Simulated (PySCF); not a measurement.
**MgO (magnesium oxide) at M06-L/aug-cc-pVTZ**

What is the vertical electron affinity of MgO (magnesium oxide) at M06-L/aug-cc-pVTZ? The job is set up through a Python script.

The calculation is run with PySCF 2.14.0.

1 further run of the same task is left out (set aside as unsound or not needed).

### Step 1. The system as given

MgO has 2 atoms, charge 0, and is taken as a singlet. SMILES: `[O]=[Mg]`. The coordinates come from a PBE0-D4/def2-TZVP relaxation.

Bond lengths: O1–Mg2 1.733 Å.

### Step 2. The energy at M06-L/aug-cc-pVTZ

input.py reads:

```python
from pyscf import gto, dft

mol = gto.M(
    atom='''
O      0.000000     0.000000    -0.085642
Mg     0.000000     0.000000     3.188516
''',
    unit='bohr',
    verbose=3,
    basis='aug-cc-pvtz',
    max_memory=1860,
    spin=0,
)

ks = dft.RKS(mol)
ks.xc = 'm06-l'
ks.grids.level = 5
ks.conv_tol = 1e-10
ks.kernel()
if not ks.converged:
    ks = ks.newton().run(ks.mo_coeff, ks.mo_occ)

etot = ks.e_tot
print('E = %.10f Eh' % etot)
```

Run with:

```bash
OMP_NUM_THREADS=1 python input.py
```

The log of the run:

```text
converged SCF energy = -275.226527752098
E = -275.2265277521 Eh
```

Run time: 20 s. Hardware: 1 thread of Arm Neoverse V1, shared host; peak memory 0.5 GiB.

### Step 3. The doublet anion

start.xyz reads:

```xyz
2
MgO
O      0.000000     0.000000    -0.045320
Mg     0.000000     0.000000     1.687290
```

job.py reads:

```python
from pyscf import gto, dft

mol = gto.Mole()
mol.atom = 'start.xyz'
mol.max_memory = 1860
mol.spin = 1
mol.verbose = 3
mol.charge = -1
mol.basis = 'aug-cc-pvtz'
mol.build()

mf = dft.UKS(mol, xc='m06-l')
mf.grids.level = 5
mf.conv_tol = 1e-10
mf.kernel()
if not mf.converged:
    mf = mf.newton().run(mf.mo_coeff, mf.mo_occ)

e_final = mf.e_tot
print('E = %.10f Eh' % e_final)
```

Run with:

```bash
OMP_NUM_THREADS=1 python job.py
```

The log of the run:

```text
WARN: HOMO -0.144165295206971 >= LUMO -0.144165295206973

WARN: HOMO 0.0572164480805587 >= LUMO 0.0572164480805611

converged SCF energy = -275.28995562845  <S^2> = 0.7599206  2S+1 = 2.0098961
E = -275.2899556284 Eh
```

It took 65 s on 1 thread of Arm Neoverse V1, shared host; peak memory 0.51 GiB.

### Step 4. What came out

At M06-L/aug-cc-pVTZ:

| quantity | value |
| --- | --- |
| singlet MgO: total energy | -275.22653 Eh |
| singlet MgO: dipole moment | 7.05 D |
| singlet MgO: HOMO energy | -4.96 eV |
| singlet MgO: LUMO energy | -4.18 eV |
| singlet MgO: HOMO–LUMO gap | 0.78 eV |
| doublet anion: total energy | -275.28996 Eh |
| doublet anion: HOMO energy (highest over α and β) | 0.63 eV |
| doublet anion: LUMO energy (lowest over α and β) | 1.58 eV |
| doublet anion: ⟨S²⟩ | 0.760 |
| vertical electron affinity (to the doublet anion) | 1.726 eV |

What this shows: At fixed nuclei the extra electron is bound by 1.73 eV (40 kcal/mol). The HOMO (doublet anion) lies at positive energy, 0.63 eV, as semi-local functionals often give for anions; only total energies tell whether the electron is bound.
